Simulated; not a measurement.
**SCl2O2 (sulfuryl chloride): B3LYP/6-31G(d) (Cartesian functions)**

Aim: the vertical ionisation energy of SCl2O2 (sulfuryl chloride) at B3LYP/6-31G* (Cartesian functions), from 2 runs. 

The results are computed with an electronic-structure code.

45 further runs of the same task are left out: 2 that didn't finish, 43 set aside as unsound or not needed.

## Step 1: The structure to begin with

The species is SCl2O2 (5 atoms), meant as a singlet with charge 0. SMILES: `O=S(=O)(Cl)Cl`. The shape is that of a PBE0-D4/def2-TZVP optimisation.

Bond lengths: O1–S2 1.415 Å, S2–O3 1.416 Å, S2–Cl4 2.013 Å, S2–Cl5 2.013 Å. Angles: O1–S2–O3 123.0°, O1–S2–Cl4 107.8°, O1–S2–Cl5 107.8°, O3–S2–Cl4 107.8°, O3–S2–Cl5 107.8°, Cl4–S2–Cl5 100.5°.

## Step 2: A single-point energy at B3LYP/6-31G(d) (Cartesian functions)

The input, in.yaml:

```yaml
crystal:
  periodic: [false, false, false]
  atoms:
    - {symbol: O, position_ang: [0.866100, 0.300300, -1.246600]}
    - {symbol: S, position_ang: [-0.068500, 0.126800, -0.197800]}
    - {symbol: O, position_ang: [-1.381700, 0.653700, -0.241000]}
    - {symbol: Cl, position_ang: [-0.209600, -1.845200, 0.179900]}
    - {symbol: Cl, position_ang: [0.793700, 0.764400, 1.505600]}
basis:
  gaussian: {orbitals: "6-31G*"}
hamiltonian: {xc: {name: B3LYP}}
accuracy: high
output: {orbitals: {seedname: orbitals}}
```

The run is started by

```
$ dft run in.yaml --threads 1 --pin off --max-ram 3480MiB --events-out events.jsonl --progress --plain --runs-dir runs
```

The log of the run:

```text
Warning: RAYON_NUM_THREADS=1 ignored (pool sized by the plan → 1); use --threads N
Functional definition: B3LYP
  name "B3LYP"
  parameter a0 = 0.2
  parameter ax = 0.72
  parameter ac = 0.81
  exchange = (1 - a0 - ax)*slater_x + ax*b88_x + a0*exact_x
  correlation = (1 - ac)*vwn_rpa_c + ac*lyp_c
1756 factors; integrals over basis functions are off by at most 3.7e-9 eV
mean field evaluation 1: about -39962.2907 eV, gradient 7.4e1 eV
mean field evaluation 2: about -39921.7002 eV, gradient 1.6e2 eV
mean field evaluation 4: about -39971.4522 eV, gradient 8.9e0 eV
mean field evaluation 8: about -39971.7979 eV, gradient 5.6e-1 eV
mean field evaluation 16: about -39971.7988 eV, gradient 5.7e-5 eV
mean field -39971.79877741 eV, -1468.9365112114 hartree, gradient 1.5e-8 eV, S^2 0.000000; 0 other end points of the search recorded, 0 dependent functions left out
reference -39971.79881146 eV, -1468.9365124628 hartree; 33, 33 occupied and 54, 54 virtual orbitals, 1756 factors
Total energy: -39971.79881146 eV, -1468.9365124628 hartree
```

Wall time 8.1 s (1 thread of Intel Xeon Platinum 8259CL at 2.50GHz (Skylake/Cascade Lake), shared host); peak memory 0.32 GiB.

## Step 3: The doublet cation

Edit in.yaml of step 2 so:

```diff
@@ -10,2 +10,4 @@
   gaussian: {orbitals: "6-31G*"}
+total_charge: 1
+magnetization: {spin_polarized: true, initial_magnetization: 1}
 hamiltonian: {xc: {name: B3LYP}}
```

The run is started by

```
$ dft run in.yaml --threads 1 --pin off --max-ram 3480MiB --events-out events.jsonl --progress --plain --runs-dir runs
```

The log of the run:

```text
Warning: RAYON_NUM_THREADS=1 ignored (pool sized by the plan → 1); use --threads N
Functional definition: B3LYP
  name "B3LYP"
  parameter a0 = 0.2
  parameter ax = 0.72
  parameter ac = 0.81
  exchange = (1 - a0 - ax)*slater_x + ax*b88_x + a0*exact_x
  correlation = (1 - ac)*vwn_rpa_c + ac*lyp_c
1755 factors; integrals over basis functions are off by at most 3.7e-9 eV
mean field evaluation 1: about -39944.2012 eV, gradient 6.5e1 eV
mean field evaluation 2: about -39838.4998 eV, gradient 1.6e2 eV
mean field evaluation 4: about -39955.5102 eV, gradient 2.7e1 eV
mean field evaluation 8: about -39959.4363 eV, gradient 6.5e-1 eV
mean field evaluation 16: about -39959.5919 eV, gradient 2.9e-2 eV
mean field evaluation 32: about -39959.7967 eV, gradient 1.7e-2 eV
mean field evaluation 64: about -39959.5913 eV, gradient 8.8e-2 eV
mean field -39959.79667958 eV, -1468.4954422515 hartree, gradient 2.4e-8 eV, S^2 0.758550; 8 other end points of the search recorded, 0 dependent functions left out
reference -39959.79671279 eV, -1468.4954434718 hartree; 33, 32 occupied and 54, 55 virtual orbitals, 1755 factors
Total energy: -39959.79671279 eV, -1468.4954434718 hartree
```

Wall time 48 s (1 thread of Intel Xeon Platinum 8259CL at 2.50GHz (Skylake/Cascade Lake), shared host); peak memory 0.48 GiB.

## Step 4: What came out

Level: B3LYP/6-31G* (Cartesian functions).

| quantity | value |
| --- | --- |
| singlet SCl2O2: total energy | -1468.93651 Eh |
| singlet SCl2O2: HOMO energy | -9.53 eV |
| singlet SCl2O2: LUMO energy | -3.32 eV |
| singlet SCl2O2: HOMO–LUMO gap | 6.21 eV |
| doublet cation: total energy | -1468.49544 Eh |
| doublet cation: HOMO energy (highest over α and β) | -15.74 eV |
| doublet cation: LUMO energy (lowest over α and β) | -14.48 eV |
| doublet cation: ⟨S²⟩ | 0.759 |
| vertical ionisation energy (to the doublet cation) | 12.002 eV |

Removing an electron at fixed nuclei costs 12.00 eV (277 kcal/mol). The negative HOMO energy of the first species, 9.53 eV, lies 2.48 eV below that difference.
